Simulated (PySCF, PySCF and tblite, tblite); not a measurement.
# (CH3CH2)2CHF (C₅H₁₁F): conformers and averaged spectra

Which conformers does (CH3CH2)2CHF (C₅H₁₁F) (`CCC(F)CC`) populate, and what do their averaged NMR parameters look like?

Computed with tblite 0.8.0 (tight binding) and PySCF 2.14.0 (DFT, with response routines of our own); each step states its level. Atoms count from 0 throughout.

### Step 1. The molecule as given

17 atoms, charge 0, multiplicity 1; geometry from: MMFF94s geometry.

Bonds of the start (Å): C0–C1 1.54, C0–H6 1.10, C0–H7 1.09, C0–H8 1.09, C1–C2 1.52, C1–H10 1.09, C1–H9 1.09, C2–C4 1.54, C2–F3 1.38, C2–H11 1.10, C4–C5 1.52, C4–H12 1.09, C4–H13 1.10, C5–H14 1.09, C5–H15 1.10, C5–H16 1.10.

### Step 2. GFN2-xTB relaxation, conformer 1

The job: settings as JSON, then the geometry in Å.

```
{"job": {"xc": "GFN2-xTB", "basis": "xTB", "kind": "relax"}, "charge": 0, "multiplicity": 1}
C      2.151400    -0.495900     0.312000
C      1.271600    -0.131100    -0.892700
C     -0.209000    -0.341900    -0.640400
F     -0.854200    -0.079600    -1.835400
C     -0.804300     0.595200     0.419800
C     -2.304800     0.378000     0.580500
H      1.968200     0.187900     1.149400
H      1.954700    -1.512500     0.650900
H      3.206700    -0.422900     0.045700
H      1.572600    -0.752600    -1.735000
H      1.463400     0.900600    -1.182800
H     -0.423800    -1.386700    -0.383200
H     -0.318500     0.443700     1.389200
H     -0.631500     1.638000     0.113000
H     -2.839100     0.579100    -0.349700
H     -2.515100    -0.647000     0.909700
H     -2.695200     1.059700     1.348900
```

Started as:

```bash
$ OMP_NUM_THREADS=1 python ens_run.py task.json out
```

This one command runs the whole study; its stages follow in the order run.

Standard output:

```text
step      E/eV     max force
  0    -572.93830    0.813
  1    -572.95625    0.217
  2    -572.96113    0.134
  3    -572.96280    0.102
  4    -572.96427    0.080
  5    -572.96510    0.067
  6    -572.96569    0.072
  7    -572.96615    0.057
  8    -572.96652    0.042
  9    -572.96675    0.032
 10    -572.96675    0.032
 11    -572.96684    0.028
 12    -572.96701    0.025
 13    -572.96706    0.024
 14    -572.96719    0.025
 15    -572.96726    0.024
 16    -572.96736    0.031
 17    -572.96745    0.030
 18    -572.96757    0.028
 19    -572.96769    0.029
 20    -572.96779    0.021
 21    -572.96787    0.024
 22    -572.96794    0.022
 23    -572.96802    0.025
 24    -572.96811    0.022
 25    -572.96820    0.021
 26    -572.96828    0.022
 27    -572.96836    0.022
 28    -572.96845    0.022
 29    -572.96855    0.028
 30    -572.96865    0.026
 31    -572.96873    0.017
 32    -572.96880    0.019
 33    -572.96887    0.021
 34    -572.96895    0.025
 35    -572.96904    0.028
 36    -572.96917    0.027
 37    -572.96931    0.031
 38    -572.96946    0.030
 39    -572.96960    0.030
 40    -572.96973    0.029
 41    -572.96987    0.031
 42    -572.97004    0.039
 43    -572.97022    0.035
 44    -572.97036    0.027
 45    -572.97046    0.027
 46    -572.97054    0.025
 47    -572.97066    0.027
 48    -572.97080    0.035
 49    -572.97093    0.028
 50    -572.97104    0.023
 51    -572.97114    0.025
 52    -572.97123    0.027
 53    -572.97133    0.023
 54    -572.97140    0.020
 55    -572.97147    0.021
 56    -572.97155    0.023
 57    -572.97163    0.025
 58    -572.97172    0.020
 59    -572.97179    0.021
 60    -572.97188    0.025
 61    -572.97198    0.025
 62    -572.97210    0.032
 63    -572.97221    0.025
 64    -572.97229    0.020
 65    -572.97234    0.017
 66    -572.97242    0.021
 67    -572.97246    0.016
 68    -572.97250    0.015
 69    -572.97253    0.013
 70    -572.97258    0.015
 71    -572.97263    0.016
 72    -572.97267    0.015
 73    -572.97271    0.016
 74    -572.97274    0.016
 75    -572.97279    0.018
 76    -572.97285    0.020
 77    -572.97292    0.018
 78    -572.97297    0.017
 79    -572.97302    0.015
 80    -572.97306    0.015
 81    -572.97309    0.014
 82    -572.97311    0.012
 83    -572.97312    0.010
 84    -572.97313    0.010
 85    -572.97314    0.005
 86    -572.97314    0.002
```

Gain 0.035 eV; displacement 0.16 Å root mean square.

**GFN2-xTB relaxation, conformer 2**

The job: settings as JSON, then the geometry in Å.

```
{"job": {"xc": "GFN2-xTB", "basis": "xTB", "kind": "relax"}, "charge": 0, "multiplicity": 1}
C      2.452000    -0.303200    -0.682800
C      1.239100    -0.520700     0.216800
C      0.001800     0.155900    -0.313400
F      0.222000     1.510200    -0.364800
C     -1.221400    -0.094500     0.582500
C     -2.478100     0.561800     0.010700
H      2.259000    -0.701100    -1.686100
H      2.676600     0.770900    -0.773800
H      3.332200    -0.802600    -0.271200
H      1.477000    -0.127900     1.224300
H      1.065800    -1.603600     0.330500
H     -0.214100    -0.174900    -1.339500
H     -1.398200    -1.168400     0.690400
H     -1.029800     0.313900     1.572900
H     -2.713400     0.176400    -0.977800
H     -3.330700     0.369700     0.681000
H     -2.346800     1.650100    -0.065200
```

Standard output:

```text
step      E/eV     max force
  0    -572.93706    1.102
  1    -572.96670    0.252
  2    -572.97080    0.106
  3    -572.97194    0.075
  4    -572.97266    0.065
  5    -572.97319    0.049
  6    -572.97349    0.063
  7    -572.97372    0.053
  8    -572.97391    0.027
  9    -572.97391    0.027
 10    -572.97399    0.020
 11    -572.97410    0.023
 12    -572.97415    0.025
 13    -572.97425    0.024
 14    -572.97431    0.026
 15    -572.97441    0.023
 16    -572.97452    0.033
 17    -572.97466    0.027
 18    -572.97474    0.025
 19    -572.97480    0.027
 20    -572.97484    0.025
 21    -572.97491    0.022
 22    -572.97499    0.028
 23    -572.97509    0.024
 24    -572.97518    0.024
 25    -572.97530    0.033
 26    -572.97544    0.029
 27    -572.97558    0.030
 28    -572.97569    0.023
 29    -572.97578    0.020
 30    -572.97584    0.017
 31    -572.97587    0.013
 32    -572.97590    0.010
 33    -572.97592    0.016
 34    -572.97594    0.015
 35    -572.97596    0.009
 36    -572.97597    0.006
 37    -572.97597    0.006
 38    -572.97598    0.007
 39    -572.97598    0.004
```

Gain 0.039 eV; displacement 0.04 Å root mean square.

### Step 3. GFN2-xTB relaxation, conformer 3

The job: settings as JSON, then the geometry in Å.

```
{"job": {"xc": "GFN2-xTB", "basis": "xTB", "kind": "relax"}, "charge": 0, "multiplicity": 1}
C     -2.387000    -0.000700     0.263400
C     -0.940700     0.437000     0.286600
C     -0.075800    -0.418100    -0.643300
F     -0.086600    -1.693300    -0.204000
C      1.363800     0.051600    -0.758200
C      2.125200     0.023900     0.546800
H     -2.985900     0.620300     0.946400
H     -2.809600     0.119700    -0.736000
H     -2.499300    -1.047400     0.568300
H     -0.580800     0.326500     1.330200
H     -0.868900     1.488600     0.018400
H     -0.537900    -0.428200    -1.644500
H      1.877900    -0.605200    -1.461600
H      1.401200     1.065300    -1.185900
H      3.178400     0.284600     0.378700
H      1.726900     0.752900     1.274000
H      2.092100    -0.965300     1.011000
```

Standard output:

```text
step      E/eV     max force
  0    -572.88748    1.257
  1    -572.93950    0.235
  2    -572.94339    0.130
  3    -572.94521    0.085
  4    -572.94623    0.078
  5    -572.94727    0.086
  6    -572.94773    0.049
  7    -572.94800    0.040
  8    -572.94821    0.037
  9    -572.94821    0.037
 10    -572.94830    0.030
 11    -572.94843    0.024
 12    -572.94849    0.029
 13    -572.94863    0.027
 14    -572.94872    0.025
 15    -572.94884    0.028
 16    -572.94898    0.033
 17    -572.94916    0.035
 18    -572.94930    0.025
 19    -572.94939    0.019
 20    -572.94944    0.018
 21    -572.94950    0.022
 22    -572.94959    0.026
 23    -572.94969    0.027
 24    -572.94978    0.020
 25    -572.94988    0.026
 26    -572.94997    0.029
 27    -572.95006    0.023
 28    -572.95015    0.024
 29    -572.95023    0.021
 30    -572.95033    0.029
 31    -572.95042    0.025
 32    -572.95048    0.017
 33    -572.95053    0.016
 34    -572.95058    0.022
 35    -572.95066    0.031
 36    -572.95074    0.026
 37    -572.95083    0.020
 38    -572.95089    0.022
 39    -572.95095    0.021
 40    -572.95102    0.026
 41    -572.95111    0.023
 42    -572.95122    0.023
 43    -572.95133    0.025
 44    -572.95143    0.026
 45    -572.95152    0.023
 46    -572.95159    0.017
 47    -572.95163    0.013
 48    -572.95166    0.014
 49    -572.95171    0.017
 50    -572.95176    0.017
 51    -572.95181    0.015
 52    -572.95184    0.014
 53    -572.95188    0.017
 54    -572.95192    0.016
 55    -572.95196    0.015
 56    -572.95200    0.015
 57    -572.95204    0.016
 58    -572.95208    0.016
 59    -572.95211    0.012
 60    -572.95214    0.010
 61    -572.95215    0.010
 62    -572.95216    0.009
 63    -572.95218    0.008
 64    -572.95219    0.008
 65    -572.95220    0.006
 66    -572.95221    0.008
 67    -572.95222    0.008
 68    -572.95223    0.012
 69    -572.95225    0.011
 70    -572.95226    0.008
 71    -572.95227    0.008
 72    -572.95228    0.008
 73    -572.95230    0.010
 74    -572.95231    0.009
 75    -572.95232    0.008
 76    -572.95233    0.007
 77    -572.95234    0.008
 78    -572.95235    0.007
 79    -572.95235    0.005
 80    -572.95235    0.003
```

Gain 0.065 eV; displacement 0.08 Å root mean square.

**GFN2-xTB relaxation, conformer 4**

The job: settings as JSON, then the geometry in Å.

```
{"job": {"xc": "GFN2-xTB", "basis": "xTB", "kind": "relax"}, "charge": 0, "multiplicity": 1}
C      1.860200     0.439900     0.494600
C      1.069500    -0.779100     0.030100
C     -0.012200    -0.476400    -0.976000
F      0.575100     0.040200    -2.107400
C     -1.089600     0.523500    -0.527300
C     -1.870800     0.079900     0.689600
H      1.219200     1.132500     1.061400
H      2.686600     0.146400     1.148600
H      2.275500     0.981200    -0.357200
H      0.647700    -1.295200     0.916400
H      1.782500    -1.479900    -0.425300
H     -0.506700    -1.413700    -1.276800
H     -0.643800     1.509900    -0.346900
H     -1.783800     0.672000    -1.369500
H     -1.227900     0.041700     1.579400
H     -2.674500     0.791400     0.916500
H     -2.314100    -0.902000     0.539700
```

Standard output:

```text
step      E/eV     max force
  0    -572.90233    1.168
  1    -572.93454    0.221
  2    -572.93813    0.145
  3    -572.94017    0.103
  4    -572.94122    0.081
  5    -572.94210    0.066
  6    -572.94249    0.056
  7    -572.94284    0.060
  8    -572.94315    0.049
  9    -572.94341    0.042
 10    -572.94359    0.045
 11    -572.94378    0.050
 12    -572.94404    0.049
 13    -572.94433    0.036
 14    -572.94433    0.036
 15    -572.94448    0.027
 16    -572.94463    0.024
 17    -572.94471    0.025
 18    -572.94486    0.029
 19    -572.94494    0.022
 20    -572.94501    0.019
 21    -572.94510    0.026
 22    -572.94522    0.029
 23    -572.94535    0.027
 24    -572.94546    0.024
 25    -572.94557    0.024
 26    -572.94570    0.033
 27    -572.94585    0.034
 28    -572.94600    0.032
 29    -572.94609    0.018
 30    -572.94615    0.016
 31    -572.94619    0.015
 32    -572.94622    0.015
 33    -572.94625    0.012
 34    -572.94629    0.019
 35    -572.94633    0.020
 36    -572.94636    0.016
 37    -572.94640    0.014
 38    -572.94643    0.013
 39    -572.94647    0.018
 40    -572.94651    0.017
 41    -572.94658    0.020
 42    -572.94666    0.024
 43    -572.94677    0.027
 44    -572.94687    0.030
 45    -572.94695    0.020
 46    -572.94699    0.014
 47    -572.94702    0.015
 48    -572.94704    0.012
 49    -572.94706    0.009
 50    -572.94706    0.006
 51    -572.94707    0.007
 52    -572.94708    0.009
 53    -572.94709    0.009
 54    -572.94709    0.006
 55    -572.94710    0.005
 56    -572.94710    0.005
 57    -572.94711    0.007
 58    -572.94711    0.006
 59    -572.94712    0.004
```

The energy fell by 0.045 eV, and the atoms moved 0.05 Å (root mean square).

### Step 4. GFN2-xTB relaxation, conformer 5

The job: settings as JSON, then the geometry in Å.

```
{"job": {"xc": "GFN2-xTB", "basis": "xTB", "kind": "relax"}, "charge": 0, "multiplicity": 1}
C      1.703800    -0.667300     0.653400
C      0.890100     0.621900     0.815500
C      0.106400     1.015300    -0.411900
F     -0.028100     2.391600    -0.387900
C     -1.327500     0.465900    -0.483800
C     -1.434400    -1.041500    -0.610700
H      1.057700    -1.531300     0.486500
H      2.391700    -0.578000    -0.187300
H      2.294700    -0.859100     1.554700
H      1.592800     1.425000     1.067900
H      0.227900     0.527300     1.691100
H      0.646900     0.778800    -1.328400
H     -1.904800     0.810200     0.389300
H     -1.813600     0.922100    -1.363000
H     -0.788300    -1.414100    -1.403800
H     -1.163100    -1.529200     0.344100
H     -2.459100    -1.325700    -0.835600
```

Standard output:

```text
step      E/eV     max force
  0    -572.87740    1.115
  1    -572.90786    0.224
  2    -572.91192    0.138
  3    -572.91380    0.123
  4    -572.91537    0.102
  5    -572.91631    0.062
  6    -572.91673    0.068
  7    -572.91700    0.064
  8    -572.91732    0.043
  9    -572.91766    0.041
 10    -572.91797    0.043
 11    -572.91826    0.052
 12    -572.91860    0.052
 13    -572.91902    0.053
 14    -572.91948    0.053
 15    -572.91997    0.051
 16    -572.92049    0.072
 17    -572.92100    0.065
 18    -572.92137    0.043
 19    -572.92159    0.033
 20    -572.92159    0.033
 21    -572.92168    0.030
 22    -572.92190    0.028
 23    -572.92196    0.030
 24    -572.92216    0.027
 25    -572.92227    0.032
 26    -572.92240    0.033
 27    -572.92254    0.030
 28    -572.92273    0.033
 29    -572.92291    0.033
 30    -572.92307    0.031
 31    -572.92320    0.031
 32    -572.92334    0.031
 33    -572.92351    0.031
 34    -572.92368    0.030
 35    -572.92381    0.025
 36    -572.92392    0.025
 37    -572.92404    0.031
 38    -572.92420    0.035
 39    -572.92439    0.033
 40    -572.92458    0.031
 41    -572.92477    0.036
 42    -572.92500    0.042
 43    -572.92527    0.042
 44    -572.92555    0.038
 45    -572.92585    0.042
 46    -572.92615    0.040
 47    -572.92643    0.040
 48    -572.92664    0.031
 49    -572.92678    0.027
 50    -572.92689    0.025
 51    -572.92699    0.025
 52    -572.92709    0.020
 53    -572.92718    0.020
 54    -572.92725    0.020
 55    -572.92731    0.017
 56    -572.92737    0.018
 57    -572.92744    0.018
 58    -572.92749    0.016
 59    -572.92754    0.016
 60    -572.92758    0.015
 61    -572.92763    0.015
 62    -572.92767    0.015
 63    -572.92772    0.013
 64    -572.92775    0.013
 65    -572.92777    0.009
 66    -572.92779    0.010
 67    -572.92781    0.009
 68    -572.92782    0.009
 69    -572.92783    0.009
 70    -572.92785    0.009
 71    -572.92787    0.011
 72    -572.92789    0.012
 73    -572.92792    0.013
 74    -572.92794    0.011
 75    -572.92796    0.012
 76    -572.92798    0.013
 77    -572.92801    0.012
 78    -572.92804    0.013
 79    -572.92807    0.011
 80    -572.92808    0.011
 81    -572.92810    0.010
 82    -572.92812    0.009
 83    -572.92813    0.008
 84    -572.92815    0.014
 85    -572.92819    0.021
 86    -572.92824    0.023
 87    -572.92829    0.017
 88    -572.92832    0.013
 89    -572.92833    0.010
 90    -572.92835    0.012
 91    -572.92837    0.010
 92    -572.92837    0.005
 93    -572.92838    0.003
```

Relaxing gained 0.051 eV and moved the atoms by 0.14 Å on average (rms).

### Step 5. DFT optimisation, start 1: PBE0-D3(BJ)/def2-SVP

The job: settings as JSON, then the geometry in Å.

```
{"job": {"kind": "geom", "xc": "PBE0", "basis": "def2-SVP", "d3": "d3bj", "grid": 1, "maxiter": 40}, "charge": 0, "multiplicity": 1}
C      2.137553    -0.587689     0.310931
C      1.295051    -0.080941    -0.852071
C     -0.202046    -0.294551    -0.633533
F     -0.838044    -0.148179    -1.859652
C     -0.830272     0.685466     0.352212
C     -2.295824     0.361461     0.619040
H      1.920098    -0.038297     1.223423
H      1.946754    -1.643422     0.490812
H      3.193725    -0.464236     0.085528
H      1.575618    -0.614326    -1.763064
H      1.482761     0.981873    -1.017623
H     -0.399711    -1.331114    -0.327893
H     -0.266133     0.650952     1.284574
H     -0.746043     1.691381    -0.064233
H     -2.854349     0.358916    -0.313716
H     -2.393061    -0.618234     1.082359
H     -2.733075     1.102971     1.282913
```

Standard output:

```text
step      E/eV     max force
  0     -8067.00303   0.9810
  1     -8067.05214   0.2683
  2     -8067.05417   0.0609
  3     -8067.05572   0.1289
  4     -8067.05616   0.1163
  5     -8067.05731   0.0314
  6     -8067.05754   0.0629
  7     -8067.05775   0.0276
  8     -8067.05792   0.0380
  9     -8067.05795   0.0065
```

Run time: 76 s. Hardware: 1 thread of Arm Neoverse V1, shared host; peak memory 0.58 GiB.

Gain 0.055 eV; displacement 0.15 Å root mean square.

### Step 6. DFT optimisation, start 2: PBE0-D3(BJ)/def2-SVP

The job: settings as JSON, then the geometry in Å.

```
{"job": {"kind": "geom", "xc": "PBE0", "basis": "def2-SVP", "d3": "d3bj", "grid": 1, "maxiter": 40}, "charge": 0, "multiplicity": 1}
C      2.446435    -0.310113    -0.692861
C      1.254224    -0.530624     0.231268
C     -0.001418     0.168626    -0.283961
F      0.236011     1.535057    -0.310050
C     -1.229508    -0.092537     0.584733
C     -2.482193     0.556757     0.007520
H      2.255362    -0.740146    -1.673823
H      2.633124     0.754102    -0.813044
H      3.338047    -0.774219    -0.279019
H      1.482895    -0.140083     1.224881
H      1.042013    -1.596924     0.322720
H     -0.199134    -0.111296    -1.327630
H     -1.369719    -1.171338     0.667733
H     -1.036207     0.305818     1.582736
H     -2.719932     0.132750    -0.965818
H     -3.329901     0.399932     0.669637
H     -2.327097     1.626267    -0.110473
```

Standard output:

```text
step      E/eV     max force
  0     -8067.03570   0.9961
  1     -8067.08723   0.2225
  2     -8067.08850   0.0365
  3     -8067.08837   0.0501
  4     -8067.08861   0.0052
```

Run time: 37 s. Hardware: 1 thread of Arm Neoverse V1, shared host; peak memory 0.58 GiB.

The energy fell by 0.053 eV, and the atoms moved 0.08 Å (root mean square).

### Step 7. DFT optimisation, start 3: PBE0-D3(BJ)/def2-SVP

The job: settings as JSON, then the geometry in Å.

```
{"job": {"kind": "geom", "xc": "PBE0", "basis": "def2-SVP", "d3": "d3bj", "grid": 1, "maxiter": 40}, "charge": 0, "multiplicity": 1}
C     -2.397888     0.022562     0.251461
C     -0.921069     0.391580     0.336463
C     -0.078834    -0.428595    -0.636773
F     -0.075853    -1.750440    -0.214758
C      1.370059     0.040874    -0.774317
C      2.118177     0.083725     0.553714
H     -2.971541     0.582903     0.985582
H     -2.792838     0.243672    -0.738079
H     -2.529308    -1.039113     0.446104
H     -0.561188     0.208021     1.349389
H     -0.783925     1.448970     0.104702
H     -0.555875    -0.444068    -1.627063
H      1.879568    -0.650360    -1.449414
H      1.367119     1.027767    -1.240218
H      3.172993     0.281671     0.379997
H      1.726641     0.865143     1.199850
H      2.026764    -0.872282     1.063450
```

Standard output:

```text
step      E/eV     max force
  0     -8067.00589   0.9894
  1     -8067.05467   0.2166
  2     -8067.05666   0.1242
  3     -8067.05746   0.0647
  4     -8067.05590   0.1402
  5     -8067.05787   0.0322
  6     -8067.05773   0.0412
  7     -8067.05786   0.0095
```

Wall time 61 s (1 thread of Arm Neoverse V1, shared host); peak memory 0.58 GiB.

Relaxing gained 0.052 eV and moved the atoms by 0.13 Å on average (rms).

### Step 8. DFT optimisation, start 4: PBE0-D3(BJ)/def2-SVP

The job: settings as JSON, then the geometry in Å.

```
{"job": {"kind": "geom", "xc": "PBE0", "basis": "def2-SVP", "d3": "d3bj", "grid": 1, "maxiter": 40}, "charge": 0, "multiplicity": 1}
C      1.838152     0.461721     0.503625
C      1.085447    -0.783266     0.047364
C     -0.026907    -0.488885    -0.959148
F      0.557031    -0.032211    -2.133666
C     -1.065522     0.541921    -0.523122
C     -1.869777     0.085886     0.686680
H      1.210523     1.098753     1.121530
H      2.709612     0.175239     1.087263
H      2.174740     1.030577    -0.359715
H      0.649992    -1.301219     0.902590
H      1.787329    -1.466417    -0.436578
H     -0.527688    -1.428640    -1.233401
H     -0.565629     1.487670    -0.311652
H     -1.737521     0.707886    -1.368445
H     -1.241548     0.011924     1.570503
H     -2.664592     0.797953     0.894444
H     -2.320640    -0.886862     0.501818
```

Standard output:

```text
step      E/eV     max force
  0     -8066.99926   0.8134
  1     -8067.04063   0.1836
  2     -8067.04213   0.0754
  3     -8067.04329   0.0212
```

Run time: 32 s. Hardware: 1 thread of Arm Neoverse V1, shared host; peak memory 0.64 GiB.

Relaxing gained 0.044 eV and moved the atoms by 0.04 Å on average (rms).

### Step 9. DFT optimisation, start 5: PBE0-D3(BJ)/def2-SVP

The job: settings as JSON, then the geometry in Å.

```
{"job": {"kind": "geom", "xc": "PBE0", "basis": "def2-SVP", "d3": "d3bj", "grid": 1, "maxiter": 40}, "charge": 0, "multiplicity": 1}
C      1.780135    -0.625013     0.651490
C      0.849747     0.566124     0.849109
C      0.103341     0.961254    -0.428949
F      0.094110     2.348862    -0.521763
C     -1.349741     0.496363    -0.494552
C     -1.489614    -1.016995    -0.578914
H      1.231601    -1.502570     0.320082
H      2.540681    -0.395737    -0.091491
H      2.279448    -0.865804     1.587045
H      1.440989     1.428910     1.163410
H      0.131866     0.352309     1.643145
H      0.655185     0.621185    -1.315595
H     -1.874747     0.872976     0.386163
H     -1.806651     0.956387    -1.373891
H     -0.932753    -1.407008    -1.428244
H     -1.124705    -1.494302     0.326639
H     -2.535888    -1.284910    -0.703594
```

Standard output:

```text
step      E/eV     max force
  0     -8066.89937   0.8101
  1     -8066.95303   0.2057
  2     -8066.95304   0.2667
  3     -8066.95352   0.2364
  4     -8066.95528   0.1544
  5     -8066.95631   0.0740
  6     -8066.95655   0.0440
  7     -8066.95666   0.0319
  8     -8066.95666   0.0177
```

It took 70 s on 1 thread of Arm Neoverse V1, shared host; peak memory 0.64 GiB.

The energy fell by 0.057 eV, and the atoms moved 0.13 Å (root mean square).

(Part 1 of 4 ends here.)
